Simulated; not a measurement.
## In2Os: from a trial structure to a relaxed crystal

Method: DFT PBE, scalar-relativistic, plane waves, PAW. Cutoff 420 eV, Γ-centred k mesh, Gaussian smearing, no spin polarisation in the final step.

The start puts In2Os on the sites of a reported Hg2Rh cell (P4/mmm, No. 123), with Os in place of Rh, In in place of Hg, at a guessed volume.

```xyz
3
Lattice="4.5161 0.0000 0.0000 0.0000 4.5161 0.0000 0.0000 0.0000 2.9750" Properties=species:S:1:pos:R:3 pbc="T T T"
In    0.0000    2.2581    1.4875
In    2.2581    0.0000    1.4875
Os    0.0000    0.0000    0.0000
```

Cell and atoms relax at zero pressure; the relaxation can't lower the symmetry of the start. After a coarse first stage the cell is made exact in the group found at 0.06 Å.

The zero of energy is the elements' standard structures at the same level; no fitted shifts are applied.

(1) Describe the relaxed structure.

(2) What are its volume, energy, density and gap?

Answers

(1) It keeps P4/mmm (No. 123). Conventional cell: a = 4.648 Å, c = 3.049 Å. In is coordinated by 4 Os at 2.78 Å, 2 In at 3.05 Å and 4 In at 3.29 Å; Os is coordinated by 8 In at 2.78 Å and 2 Os at 3.05 Å.

```
In Os
1.0
     4.64839    0.00000    0.00000
     0.00000    4.64839    0.00000
     0.00000    0.00000    3.04853
In Os
2 1
Direct
  0.00000 0.50000 0.50000
  0.50000 0.00000 0.50000
  0.00000 0.00000 0.00000
```

(2) The volume per atom is 21.96 Å³ and the density is 10.58 g/cm³. The energy over the elements is 0.25 eV/atom. The gap on the 10×10×16 mesh is 0 eV (a metal).

The final run used a 10×10×16 mesh on its 3-atom cell and 0.10 eV smearing. For metals, differences of a few meV/atom aren't resolved. Spin–orbit coupling is left out. Symmetry constrained the relaxation, so the result can be a saddle point.

Cost: 3 runs of about 1.4 core-minutes in all, on Intel Xeon 6975P-C (Granite Rapids) (shared hosts).